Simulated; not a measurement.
The gradient vanishes at this geometry of SiCl4 (point group Td).

```xyz
5

Cl    -1.2226    -1.1928    -1.1144
Si     0.0000     0.0000     0.0000
Cl    -0.7688     1.8878     0.0669
Cl     0.1362    -0.7461     1.8932
Cl     1.8551     0.0511    -0.8458
```
Charge 0, spin multiplicity 1.

Q: Minimum or saddle, according to PBE/def2-TZVP, unrestricted?

A: Minimum. Vibrational wavenumbers (cm⁻¹): 138, 138, 209, 209, 209, 400, 596, 596, 596. No other multiplicity that converged ends lower. At this point <S²> = 0.00.
